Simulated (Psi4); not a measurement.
# wB97X-D/cc-pCVQZ (density fitting, sweep point 7) run of SiH2O (oxosilane), part 2 of 2

Psi4 1.11. The steps go on from the part before.

### Step 3. The doublet anion

Input file input.inp:

```
memory 1600 mb

molecule system {
  -1 2
  O     -0.53517044     0.78140175     2.77695254
  Si    -0.01266117     0.01851932     0.06595144
  H      0.83129052    -2.54357136    -0.71091497
  H     -0.28345892     1.74365030    -2.13217799
  units bohr
  symmetry c1
}

set basis cc-pCVQZ
set reference uks
set puream true
set scf_type df
set dft_radial_points 99
set dft_spherical_points 590
set maxiter 150

e_tot = energy("wb97x-d")
```

On the command line:

```console
$ psi4 input.inp input.out -n 1
```

input.out:

```text
Psi4 1.11 release

   => Loading Basis Set <=

    Name: CC-PCVQZ
    Role: ORBITAL
    Keyword: BASIS

   => WB97X-D: Empirical Dispersion <=

    Chai and Head-Gordon Dispersion Correction

        s6 =       1.000000

         ---------------------------------------------------------
                                   SCF
                              UKS Reference
                        1 Threads,   1525 MiB Core
         ---------------------------------------------------------

  ==> Geometry <==

    Molecular point group: c1
    Full point group: C1

    Geometry (in Bohr), charge = -1, multiplicity = 2:

       Center              X                  Y                   Z               Mass
    ------------   -----------------  -----------------  -----------------  -----------------
         O           -0.353336043382     0.515886342695     1.833285121588    15.994914619570
         SI           0.169173226618    -0.246996087305    -0.877715978412    27.976926534650
         H            1.013124916618    -2.809086767305    -1.654582388412     1.007825032230
         H           -0.101624523382     1.478134892695    -3.075845408412     1.007825032230

  Running in c1 symmetry.

  Rotational constants: A =      5.51980  B =      0.62280  C =      0.55966 [cm^-1]
  Rotational constants: A = 165479.36415  B =  18671.12838  C =  16778.05153 [MHz]
  Nuclear repulsion =   52.484790023665980

  Charge       = -1
  Multiplicity = 2
  Electrons    = 25
  Nalpha       = 13
  Nbeta        = 12

  ==> Algorithm <==

  SCF Algorithm Type is DF.
  DIIS enabled.
  MOM disabled.
  Fractional occupation disabled.
  Guess Type is SAD.
  Energy threshold   = 1.00e-06
  Density threshold  = 1.00e-06
  Integral threshold = 1.00e-12

  ==> Primary Basis <==

  Basis Set: CC-PCVQZ
    Blend: CC-PCVQZ
    Number of shells: 73
    Number of basis functions: 253
    Number of Cartesian functions: 313
    Spherical Harmonics?: true
    Max angular momentum: 4

  ==> DFT Potential <==

   => LibXC <=

    Version 7.1.2

   => Composite Functional: WB97X-D <=

    wB97X-D Hyb-GGA Exchange-Correlation Functional

    Deriv               =              1
    GGA                 =           TRUE
    Meta                =          FALSE

    Exchange Hybrid     =           TRUE
    MP2 Hybrid          =          FALSE

   => Exchange-Correlation Functionals <=

    1.0000   wB97X-D range-separated functional

   => Exact (HF) Exchange <=

    0.7780            HF,LR [omega = 0.2000]
    0.2220               HF

   => LibXC Density Thresholds  <==

    XC_HYB_GGA_XC_WB97X_D:  1.00E-14

   => Molecular Quadrature <=

    Radial Scheme          =       TREUTLER
    Pruning Scheme         =           NONE
    Nuclear Scheme         =       TREUTLER

    Blocking Scheme        =         OCTREE
    BS radius alpha        =              1
    Pruning alpha          =              1
    Radial Points          =             99
    Spherical Points       =            590
    Total Points           =         225607
    Total Blocks           =           1711
    Max Points             =            256
    Max Functions          =            252
    Weights Tolerance      =       1.00E-15

   => Loading Basis Set <=

    Name: (CC-PCVQZ AUX)
    Role: JKFIT
    Keyword: DF_BASIS_SCF

  ==> Integral Setup <==

  DFHelper Memory: AOs need 0.337 GiB; user supplied 0.337 GiB.
  SCF_SUBTYPE=INCORE selected. In-core MEM_DF algorithm will be used.
  Using in-core AOs.

  ==> MemDFJK: Density-Fitted J/K Matrices <==

    J tasked:                   Yes
    K tasked:                   Yes
    wK tasked:                  Yes
    Omega:                2.000E-01
    Memory [MiB]:               345
    Algorithm:                 Core
    Schwarz Cutoff:           1E-12
    Mask sparsity (%):       6.2554
    Fitting Condition:        1E-10

   => Auxiliary Basis Set <=

  Basis Set: (CC-PCVQZ AUX)
    Blend: DEF2-UNIVERSAL-JKFIT
    Number of shells: 75
    Number of basis functions: 241
    Number of Cartesian functions: 288
    Spherical Harmonics?: true
    Max angular momentum: 4

  Cached 50.0% of DFT collocation blocks in 0.524 [GiB].

  Minimum eigenvalue in the overlap matrix is 3.6851349775E-05.
  Reciprocal condition number of the overlap matrix is 5.8019348101E-06.
    Using symmetric orthogonalization.

  ==> Pre-Iterations <==

  SCF Guess: Superposition of Atomic Densities via on-the-fly atomic UHF (no occupation information).

   -------------------------
    Irrep   Nso     Nmo
   -------------------------
     A        253     253
   -------------------------
    Total     253     253
   -------------------------

  ==> Iterations <==

                           Total Energy        Delta E     RMS |[F,P]|

   @DF-UKS iter SAD:  -365.21839546998149   -3.65218e+02   0.00000e+00
   @DF-UKS iter   1:  -365.63303429164358   -4.14639e-01   3.52457e-03 DIIS/ADIIS
   @DF-UKS iter   2:  -364.97117956700953    6.61855e-01   5.97666e-03 DIIS/ADIIS
   @DF-UKS iter   3:  -365.92785439044076   -9.56675e-01   5.59933e-04 DIIS/ADIIS
   @DF-UKS iter   4:  -365.93492590830186   -7.07152e-03   1.55029e-04 DIIS/ADIIS
   @DF-UKS iter   5:  -365.93547005049442   -5.44142e-04   3.72231e-05 DIIS
   @DF-UKS iter   6:  -365.93555991214242   -8.98616e-05   1.04957e-05 DIIS
   @DF-UKS iter   7:  -365.93557480184842   -1.48897e-05   4.04247e-06 DIIS
   @DF-UKS iter   8:  -365.93557791161913   -3.10977e-06   1.29682e-06 DIIS
   @DF-UKS iter   9:  -365.93557820354113   -2.91922e-07   5.32734e-07 DIIS
  Energy and wave function converged.

  ==> Post-Iterations <==

   Electrons on quadrature grid:
      Nalpha   =   12.9999999704 ; deviation = -2.964e-08
      Nbeta    =   11.9999999744 ; deviation = -2.561e-08
      Ntotal   =   24.9999999448 ; deviation = -5.525e-08

   @Spin Contamination Metric:   5.398552171E-03
   @S^2 Expected:                7.500000000E-01
   @S^2 Observed:                7.553985522E-01
   @S   Expected:                5.000000000E-01
   @S   Observed:                5.000000000E-01

    Orbital Energies [Eh]
    ---------------------

    Alpha Occupied:

       1A    -66.020839     2A    -18.960146     3A     -5.154025
       4A     -3.501680     5A     -3.497408     6A     -3.495645
       7A     -0.785637     8A     -0.376112     9A     -0.242321
      10A     -0.204472    11A     -0.184177    12A     -0.137635
      13A      0.008381

    Alpha Virtual:

      14A      0.259610    15A      0.288203    16A      0.318250
      17A      0.321594    18A      0.366828    19A      0.373323
      20A      0.407663    21A      0.442393    22A      0.493219
      23A      0.503514    24A      0.521660    25A      0.543756
      26A      0.621444    27A      0.713822    28A      0.763444
      29A      0.787945    30A      0.801886    31A      0.824658
      32A      0.849070    33A      0.870448    34A      0.879063
      35A      0.912421    36A      0.943605    37A      0.960403
      38A      0.980637    39A      1.019335    40A      1.020070
      41A      1.059605    42A      1.075885    43A      1.118198
      44A      1.119853    45A      1.140515    46A      1.165710
      47A      1.183488    48A      1.262072    49A      1.342830
      50A      1.430456    51A      1.435608    52A      1.471670
      53A      1.542507    54A      1.592446    55A      1.689912
      56A      1.842605    57A      1.848056    58A      1.883115
      59A      1.905606    60A      1.950219    61A      2.128494
      62A      2.142841    63A      2.146517    64A      2.178617
      65A      2.185175    66A      2.209947    67A      2.238499
      68A      2.284039    69A      2.347621    70A      2.383630
      71A      2.383765    72A      2.397941    73A      2.447095
      74A      2.488776    75A      2.491348    76A      2.501553
      77A      2.506959    78A      2.510589    79A      2.580331
      80A      2.629883    81A      2.640407    82A      2.721572
      83A      2.743818    84A      2.808873    85A      2.817772
      86A      2.838037    87A      2.879006    88A      2.931417
      89A      3.036213    90A      3.078985    91A      3.157206
      92A      3.251405    93A      3.340649    94A      3.434853
      95A      3.479723    96A      3.485877    97A      3.546894
      98A      3.608527    99A      3.632248   100A      3.684609
     101A      3.744844   102A      3.834362   103A      3.892013
     104A      3.954307   105A      4.060438   106A      4.324543
     107A      4.334491   108A      4.412084   109A      4.438428
     110A      4.463809   111A      4.495588   112A      4.782319
     113A      4.815069   114A      4.892071   115A      5.167475
     116A      5.262405   117A      5.810508   118A      6.102497
     119A      6.122897   120A      6.153407   121A      6.202730
     122A      6.210280   123A      6.307786   124A      6.385354
     125A      6.428145   126A      6.499675   127A      6.523791
     128A      6.610666   129A      6.661546   130A      6.875473
     131A      7.035296   132A      7.044108   133A      7.157818
     134A      7.271166   135A      7.395049   136A      7.786792
     137A      7.793342   138A      7.868095   139A      8.090338
     140A      8.099703   141A      8.205108   142A      8.236840
     143A      8.289927   144A      8.346002   145A      8.452897
     146A      8.456485   147A      8.811021   148A      8.871178
     149A      8.901296   150A      8.976423   151A      9.159595
     152A      9.230662   153A      9.234785   154A      9.239722
     155A      9.247814   156A      9.306348   157A      9.323970
     158A      9.344645   159A      9.383786   160A      9.423209
     161A      9.563969   162A      9.611447   163A      9.750159
     164A      9.802307   165A      9.851727   166A     10.262439
     167A     11.338653   168A     11.357330   169A     11.423153
     170A     11.611182   171A     11.628045   172A     11.913536
     173A     11.986000   174A     12.073907   175A     12.295301
     176A     12.388713   177A     12.422160   178A     12.586329
     179A     12.606780   180A     12.741334   181A     13.101977
     182A     13.741998   183A     13.780456   184A     13.865713
     185A     13.889549   186A     14.028681   187A     14.139773
     188A     14.254043   189A     16.992993   190A     18.641000
     191A     21.399864   192A     21.473485   193A     21.763650
     194A     21.986820   195A     22.176386   196A     32.114595
     197A     32.772753   198A     32.808130   199A     32.980531
     200A     32.993583   201A     33.510414   202A     38.493490
     203A     38.494845   204A     38.496895   205A     38.499810
     206A     38.500595   207A     38.500787   208A     38.502508
     209A     38.514005   210A     38.518541   211A     46.403053
     212A     46.421779   213A     46.528111   214A     46.601336
     215A     46.839633   216A     47.757172   217A     47.774069
     218A     47.791673   219A     47.810042   220A     47.833935
     221A     47.909753   222A     47.967687   223A     54.543697
     224A     62.769144   225A     63.752462   226A     63.798368
     227A     63.989214   228A     64.152723   229A     64.331952
     230A    100.491448   231A    101.043739   232A    101.191522
     233A    102.450980   234A    102.451432   235A    102.474395
     236A    102.480394   237A    102.504982   238A    102.514389
     239A    102.519626   240A    115.435913   241A    115.550143
     242A    116.011896   243A    196.983254   244A    196.993032
     245A    197.053318   246A    197.092602   247A    197.232989
     248A    214.302778   249A    265.275878   250A    392.826974
     251A    392.916660   252A    393.292971   253A    891.334953

    Beta Occupied:

       1A    -66.019058     2A    -18.955008     3A     -5.152438
       4A     -3.496356     5A     -3.496174     6A     -3.494573
       7A     -0.772732     8A     -0.356271     9A     -0.239536
      10A     -0.198933    11A     -0.149391    12A     -0.133093

    Beta Virtual:

      13A      0.213879    14A      0.264672    15A      0.296802
      16A      0.314653    17A      0.319125    18A      0.374215
      19A      0.386951    20A      0.417405    21A      0.445419
      22A      0.500604    23A      0.513544    24A      0.524295
      25A      0.541620    26A      0.621445    27A      0.713927
      28A      0.766291    29A      0.789726    30A      0.806424
      31A      0.831249    32A      0.853812    33A      0.877433
      34A      0.879771    35A      0.922735    36A      0.943001
      37A      0.977372    38A      0.983054    39A      1.018829
      40A      1.022932    41A      1.065709    42A      1.078551
      43A      1.118506    44A      1.128389    45A      1.142032
      46A      1.166286    47A      1.188805    48A      1.267057
      49A      1.346352    50A      1.432167    51A      1.438425
      52A      1.472761    53A      1.549906    54A      1.599321
      55A      1.693894    56A      1.844327    57A      1.851822
      58A      1.886201    59A      1.914689    60A      1.952906
      61A      2.134822    62A      2.154538    63A      2.157161
      64A      2.183598    65A      2.194087    66A      2.221259
      67A      2.242004    68A      2.296011    69A      2.357087
      70A      2.401294    71A      2.401632    72A      2.408984
      73A      2.467113    74A      2.504345    75A      2.507805
      76A      2.509207    77A      2.510142    78A      2.521672
      79A      2.584413    80A      2.640653    81A      2.660678
      82A      2.726543    83A      2.758204    84A      2.812317
      85A      2.822091    86A      2.842786    87A      2.882530
      88A      2.941587    89A      3.038217    90A      3.083910
      91A      3.175704    92A      3.257537    93A      3.352929
      94A      3.437347    95A      3.484148    96A      3.490204
      97A      3.559546    98A      3.618840    99A      3.635143
     100A      3.692394   101A      3.750622   102A      3.838500
     103A      3.907673   104A      3.963092   105A      4.071217
     106A      4.330215   107A      4.346502   108A      4.424311
     109A      4.443660   110A      4.477482   111A      4.500047
     112A      4.784465   113A      4.824139   114A      4.895627
     115A      5.167705   116A      5.265753   117A      5.813636
     118A      6.104005   119A      6.125896   120A      6.156359
     121A      6.206257   122A      6.211006   123A      6.309569
     124A      6.390808   125A      6.432996   126A      6.500735
     127A      6.525234   128A      6.610600   129A      6.664366
     130A      6.874053   131A      7.035990   132A      7.041913
     133A      7.158095   134A      7.271634   135A      7.395928
     136A      7.783080   137A      7.789051   138A      7.869463
     139A      8.087881   140A      8.097514   141A      8.201183
     142A      8.234031   143A      8.287130   144A      8.343023
     145A      8.449385   146A      8.453815   147A      8.808261
     148A      8.868012   149A      8.897955   150A      8.972835
     151A      9.161727   152A      9.235590   153A      9.251584
     154A      9.252656   155A      9.252986   156A      9.314925
     157A      9.328867   158A      9.355666   159A      9.391118
     160A      9.426557   161A      9.564617   162A      9.625557
     163A      9.751884   164A      9.802250   165A      9.850878
     166A     10.268827   167A     11.352940   168A     11.373833
     169A     11.428831   170A     11.623568   171A     11.642037
     172A     11.917118   173A     11.999967   174A     12.077108
     175A     12.297718   176A     12.409190   177A     12.442904
     178A     12.588944   179A     12.626293   180A     12.746888
     181A     13.108851   182A     13.741694   183A     13.780514
     184A     13.865274   185A     13.888653   186A     14.027643
     187A     14.139478   188A     14.255044   189A     17.004271
     190A     18.644824   191A     21.402853   192A     21.476450
     193A     21.765626   194A     21.987592   195A     22.177697
     196A     32.117068   197A     32.774191   198A     32.829104
     199A     32.986140   200A     32.994061   201A     33.516460
     202A     38.494108   203A     38.495453   204A     38.497581
     205A     38.500422   206A     38.501077   207A     38.501258
     208A     38.503156   209A     38.514146   210A     38.518714
     211A     46.412159   212A     46.431130   213A     46.537158
     214A     46.602632   215A     46.843017   216A     47.759864
     217A     47.776409   218A     47.794589   219A     47.813003
     220A     47.836841   221A     47.910648   222A     47.968677
     223A     54.545513   224A     62.779266   225A     63.756529
     226A     63.802425   227A     63.993094   228A     64.153759
     229A     64.334471   230A    100.494528   231A    101.044542
     232A    101.192311   233A    102.459514   234A    102.460020
     235A    102.480089   236A    102.486623   237A    102.512124
     238A    102.517314   239A    102.520387   240A    115.445171
     241A    115.552449   242A    116.014089   243A    196.986468
     244A    196.996317   245A    197.056502   246A    197.092997
     247A    197.234204   248A    214.306532   249A    265.276663
     250A    392.829309   251A    392.917142   252A    393.293413
     253A    891.335887

    Final Occupation by Irrep:
              A
    DOCC [    12 ]
    SOCC [     1 ]
    NA   [    13 ]
    NB   [    12 ]

  @DF-UKS Final Energy:  -365.93557820354113

   => Energetics <=

    Nuclear Repulsion Energy =             52.4847900236659797
    One-Electron Energy =                -616.9037755929787181
    Two-Electron Energy =                 220.2812349875103450
    DFT Exchange-Correlation Energy =     -21.7973649316427256
    Empirical Dispersion Energy =          -0.0004626900959729
    VV10 Nonlocal Energy =                  0.0000000000000000
    Total Energy =                       -365.9355782035411266

  UHF NO Occupations:
  HONO-2 :   11  A 1.9989851
  HONO-1 :   12  A 1.9985699
  HONO-0 :   13  A 1.0000000
  LUNO+0 :   14  A 0.0014301
  LUNO+1 :   15  A 0.0010149
  LUNO+2 :   16  A 0.0001528
  LUNO+3 :   17  A 0.0000440

Computation Completed

Properties will be evaluated at   0.000000,   0.000000,   0.000000 [a0]

Properties computed using the SCF density matrix

 Multipole Moments:

 ------------------------------------------------------------------------------------
     Multipole            Electronic (a.u.)      Nuclear  (a.u.)        Total (a.u.)
 ------------------------------------------------------------------------------------

 L = 1.  Multiply by 2.5417464519 to convert [e a0] to [Debye]
 Dipole X            :         -0.3955510            0.4532372            0.0576862
 Dipole Y            :          0.5774091           -0.6618064           -0.0843972
 Dipole Z            :          2.0526483           -2.3521705           -0.2995222
 Magnitude           :                                                    0.3164872

 ------------------------------------------------------------------------------------

	total time  =         22 seconds =       0.37 minutes

    Psi4 run time: 0:00:21.91
```

Run time: 23 s. Hardware: 1 thread of AMD EPYC 9R45 (Zen 5), shared host; peak memory 1.2 GiB.

### Step 4. Outcome

This closing draws on all 2 parts.

Level: wB97X-D/cc-pCVQZ (density fitting, sweep point 7).

| quantity | value |
| --- | --- |
| singlet SiH2O: total energy | -365.93033 Eh |
| singlet SiH2O: dipole moment | 3.80 D |
| singlet SiH2O: HOMO energy | -10.20 eV |
| singlet SiH2O: LUMO energy | -0.45 eV |
| singlet SiH2O: HOMO–LUMO gap | 9.75 eV |
| singlet SiH2O: dispersion energy | -1.21 kJ/mol |
| doublet anion: total energy | -365.93558 Eh |
| doublet anion: HOMO energy (highest over α and β) | 0.23 eV |
| doublet anion: LUMO energy (lowest over α and β) | 5.82 eV |
| doublet anion: dispersion energy | -1.21 kJ/mol |
| doublet anion: ⟨S²⟩ | 0.755 |
| vertical electron affinity (to the doublet anion) | 0.143 eV |

**Reading.** At fixed nuclei the extra electron is bound by 0.14 eV (3.3 kcal/mol). The basis has no diffuse functions, so the error can be as large as this value. The HOMO (doublet anion) lies at positive energy, 0.23 eV; only total energies tell whether the electron is bound.
